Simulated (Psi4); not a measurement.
# wB97X-V/def2-SVPD run of BPH3F (SMILES FBP)

What is the vertical electron affinity of BPH3F at wB97X-V/def2-SVPD? 

The results are computed with Psi4 1.11.

3 further runs of the same task are left out: 1 that didn't finish, 2 set aside as unsound or not needed.

### Step 1. The structure to begin with

The species is BPH3F (6 atoms), meant as a singlet with charge 0. SMILES: `FBP`. The coordinates come from a GFN2-xTB relaxation. This is one conformer, not always the lowest.

Bond lengths: F1–B2 1.315 Å, B2–P3 1.888 Å, B2–H4 1.174 Å, P3–H5 1.380 Å, P3–H6 1.381 Å. Angles: F1–B2–P3 119.3°, F1–B2–H4 116.7°, P3–B2–H4 123.7°, B2–P3–H5 98.2°, B2–P3–H6 98.4°, H5–P3–H6 95.7°.

### Step 2. A single-point energy at wB97X-V/def2-SVPD

File bfh3p.dat:

```
memory 1600 mb

molecule system {
  0 1
  F     -1.238930    -1.193530     0.673800
  B     -0.166900    -0.827020     0.005390
  P      0.654190     0.824070     0.409390
  H      0.286690    -1.614800    -0.737810
  H      0.951110     1.217450    -0.879180
  H     -0.486160     1.593830     0.528400
  symmetry c1
}

set basis def2-SVPD
set puream true
set e_convergence 1e-09
set d_convergence 1e-08
set scf_type pk
set dft_radial_points 99
set dft_spherical_points 590

E, wfn = energy("wb97x-v", return_wfn=True)
```

Launch:

```bash
$ psi4 bfh3p.dat bfh3p.out -n 1
```

bfh3p.out:

```text
[...]
  Running in c1 symmetry.
[...]
  Nuclear repulsion =   89.428122497960914
[...]
  Multiplicity = 1
[...]
  Nalpha       = 16
  Nbeta        = 16
[...]
    Number of basis functions: 91
[...]
   @RKS iter   1:  -467.54449262121494   -5.23815e-01   3.65830e-03 ADIIS/DIIS
[...]
   @RKS iter  12:  -467.59679368007897   -1.00613e-11   4.45619e-09 DIIS
[...]
    Orbital Energies [Eh]
    ---------------------
    Doubly Occupied:
       1A    -77.059395     2A    -24.791693     3A     -6.930335
       4A     -6.656741     5A     -4.815346     6A     -4.813800
       7A     -4.810592     8A     -1.340111     9A     -0.791690
      10A     -0.679791    11A     -0.607185    12A     -0.588738
      13A     -0.548520    14A     -0.499225    15A     -0.435106
      16A     -0.367879
[...]
  @RKS Final Energy:  -467.59679368007897
   => Energetics <=
    Nuclear Repulsion Energy =             89.4281224979609135
    One-Electron Energy =                -823.3935667285476256
    Two-Electron Energy =                 294.6411622711748350
    DFT Exchange-Correlation Energy =     -28.4047462392884071
    Empirical Dispersion Energy =           0.0000000000000000
    VV10 Nonlocal Energy =                  0.1322345186212918
    Total Energy =                       -467.5967936800789744
[...]
 Multipole Moments:
 ------------------------------------------------------------------------------------
     Multipole            Electronic (a.u.)      Nuclear  (a.u.)        Total (a.u.)
 ------------------------------------------------------------------------------------
 L = 1.  Multiply by 2.5417464519 to convert [e a0] to [Debye]
 Dipole X            :         -1.3496163            1.4303349            0.0807186
 Dipole Y            :         -2.0803974            2.2777050            0.1973076
 Dipole Z            :          1.6864994           -2.0361758           -0.3496764
 Magnitude           :                                                    0.4095355
[...]
```

Run time: 2.4 min. Hardware: 1 thread of Intel Xeon Platinum 8259CL at 2.50GHz (Skylake/Cascade Lake), shared host; peak memory 0.83 GiB.

### Step 3. The doublet anion, same level

File calc.in:

```
memory 1600 MB

molecule system {
  -1 2
  F     -1.238930    -1.193530     0.673800
  B     -0.166900    -0.827020     0.005390
  P      0.654190     0.824070     0.409390
  H      0.286690    -1.614800    -0.737810
  H      0.951110     1.217450    -0.879180
  H     -0.486160     1.593830     0.528400
  units angstrom
  symmetry c1
}

set globals {
  reference            uks
  puream               true
  e_convergence        1e-09
  d_convergence        1e-08
  scf_type             pk
  dft_radial_points    99
  dft_spherical_points 590
  maxiter              200
}

e_tot, wfn = energy('wb97x-v/def2-SVPD', return_wfn=True)
print_variables()
```

Launch:

```bash
$ psi4 calc.in calc.out -n 1
```

calc.out:

```text
[...]
  Running in c1 symmetry.
[...]
  Nuclear repulsion =   89.428122497960914
[...]
  Multiplicity = 2
[...]
  Nalpha       = 17
  Nbeta        = 16
[...]
    Number of basis functions: 91
[...]
   @UKS iter   1:  -467.42570681626870   -4.05029e-01   5.16316e-03 ADIIS/DIIS
[...]
   @UKS iter  18:  -467.56168124728509   -2.48406e-11   7.43375e-09 DIIS
[...]
   @S^2 Observed:                7.543938794E-01
[...]
    Orbital Energies [Eh]
    ---------------------
    Alpha Occupied:
       1A    -76.842701     2A    -24.539160     3A     -6.628795
       4A     -6.437855     5A     -4.597561     6A     -4.595173
       7A     -4.590668     8A     -1.093014     9A     -0.569012
      10A     -0.440343    11A     -0.364899    12A     -0.354766
      13A     -0.313330    14A     -0.287086    15A     -0.205394
      16A     -0.152128    17A      0.032284
    Alpha Virtual:
      18A      0.224514    19A      0.276627    20A      0.295259
      21A      0.304529    22A      0.321525    23A      0.342019
      24A      0.355260    25A      0.364582    26A      0.376303
[...]
  @UKS Final Energy:  -467.56168124728509
   => Energetics <=
    Nuclear Repulsion Energy =             89.4281224979609135
    One-Electron Energy =                -830.8464002766688736
    Two-Electron Energy =                 302.2355264802287138
    DFT Exchange-Correlation Energy =     -28.5133691149147346
    Empirical Dispersion Energy =           0.0000000000000000
    VV10 Nonlocal Energy =                  0.1344391661089020
    Total Energy =                       -467.5616812472850938
[...]
 Multipole Moments:
 ------------------------------------------------------------------------------------
     Multipole            Electronic (a.u.)      Nuclear  (a.u.)        Total (a.u.)
 ------------------------------------------------------------------------------------
 L = 1.  Multiply by 2.5417464519 to convert [e a0] to [Debye]
 Dipole X            :         -1.7778396            1.4303349           -0.3475047
 Dipole Y            :         -1.7746681            2.2777050            0.5030368
 Dipole Z            :          2.2937258           -2.0361758            0.2575500
 Magnitude           :                                                    0.6634287
[...]
```

Run time: 3.9 min. Hardware: 1 thread of Intel Xeon Platinum 8259CL at 2.50GHz (Skylake/Cascade Lake), shared host; peak memory 0.83 GiB.

### Step 4. Results

Level: wB97X-V/def2-SVPD.

| quantity | value |
| --- | --- |
| singlet BPH3F: total energy | -467.59679 Eh |
| singlet BPH3F: dipole moment | 1.04 D |
| singlet BPH3F: HOMO energy | -10.01 eV |
| singlet BPH3F: LUMO energy | 1.04 eV |
| singlet BPH3F: HOMO–LUMO gap | 11.05 eV |
| doublet anion: total energy | -467.56168 Eh |
| doublet anion: HOMO energy (highest over α and β) | 0.88 eV |
| doublet anion: LUMO energy (lowest over α and β) | 6.11 eV |
| doublet anion: ⟨S²⟩ | 0.754 |
| vertical electron affinity (to the doublet anion) | -0.955 eV |

What this shows: The anion lies 0.96 eV (22.0 kcal/mol) above the neutral: the electron isn't bound at this level, and such a value depends on the basis. The HOMO (doublet anion) lies at positive energy, 0.88 eV; only total energies tell whether the electron is bound.
